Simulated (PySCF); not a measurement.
# Proton affinity of diethyl ether, site by site

Molecule: `CCOCC` (C4H10O). Coordinates in Å; atoms count from 1 in this order:
```
C    -2.3358   -0.2419   -0.1988
C    -0.9155    0.2537   -0.3311
O    -0.1654   -0.2414    0.7423
C     1.1382    0.2603    0.8417
C     2.0943   -0.2792   -0.2082
H    -2.9547    0.1203   -1.0330
H    -2.7790    0.1066    0.7456
H    -2.3586   -1.3416   -0.1994
H    -0.4922   -0.0717   -1.3027
H    -0.8916    1.3643   -0.3338
H     1.4923   -0.0242    1.8451
H     1.1248    1.3701    0.8073
H     1.8320    0.0555   -1.2232
H     3.1196    0.0643   -0.0026
H     2.0905   -1.3798   -0.1992
```

Level of theory: ωB97X-D3(BJ)/def2-TZVP single points in PySCF, grid level 2; every species was optimised with PBE0-D3(BJ)/def2-SVP. ωB97X-D3(BJ) is ωB97X-V with D3(BJ) in place of VV10. Zero-point and thermal terms (298.15 K, 1 bar) come from unscaled PBE0-D3(BJ)/def2-SVP harmonic frequencies, with soft modes damped to free rotors in the entropy.

| site | product | PA / eV | GB / eV |
| --- | --- | --- | --- |
| O3 (ether oxygen) | `CC[OH+]CC` | 8.66 | 8.35 |

PA is −ΔH and GB is −ΔG of B + H⁺ → BH⁺ in the gas phase. Sites whose products fell apart, merged with another or lost in a GFN2-xTB screen aren't listed.

Measured values (NIST Chemistry WebBook, evaluated or the median of agreeing entries): proton affinity (−ΔH) 828 kJ/mol (computed 836, difference 8); gas-phase basicity (−ΔG) 801 kJ/mol (computed 806, difference 5).

Hardware: 1 thread of Arm Neoverse V1, shared with other jobs. Command: `OMP_NUM_THREADS=1 python redox_run.py task.json out`. Structures, frequencies and single points: 11 min.
